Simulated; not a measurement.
We consider bcc Cs, described by PBE (plane waves, PAW).

A relaxed, unreconstructed slab of the (111) face has 12 atoms, two equal faces of 65.677 Å² each and an energy of -68048.5146 eV. A bulk cell of 3 atoms with the same orientation and in-plane k mesh has -17012.2926 eV. Energies are extrapolated to zero smearing.

Run with plane-wave cutoff 500 eV, 12×12×1 k mesh (along the axes of the cell as run), Fermi–Dirac smearing 0.1 eV, scalar-relativistic PAW data made under PBE.

Worked out: γ = (E_slab − N E_bulk per atom)/2A = [-68048.5146 − 12 × (-17012.2926/3)]/(2 × 65.677) = 0.0050 eV/Å². With 16.022 J/m² per eV/Å² this is 0.08 J/m², or 0.33 eV per surface cell and face.
